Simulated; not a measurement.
## Graphite: polycrystal shear modulus by level of theory

No measured value is used here. The values are Voigt–Reuss–Hill averages, the mean of an upper and a lower bound. In graphite these bounds lie very far apart (LDA: 225 and 9.7 GPa), because the layers are stiff in plane and slide easily, so the average doesn't predict the stiffness of a real polycrystal.

```json
[
 {"level (code)": "LDA", "value (GPa)": "117", "cell (Å³/atom)": "8.61"},
 {"level (code)": "PBEsol", "value (GPa)": "(withheld)", "cell (Å³/atom)": "9.53"},
 {"level (code)": "r²SCAN", "value (GPa)": "111", "cell (Å³/atom)": "9.22"}
]
```

### Question
Complete the blanks.

### Answer

- PBEsol, value (GPa): 101

LDA, PBEsol, r²SCAN: the cell comes from a level without a dispersion term, which matters for the spacing of layers, chains or molecules. Each level is taken at its own relaxed cell. Cutoffs differ between the levels. The program's density-functional and Hartree–Fock values are scalar-relativistic unless marked +SOC, with PAW data made under PBE.
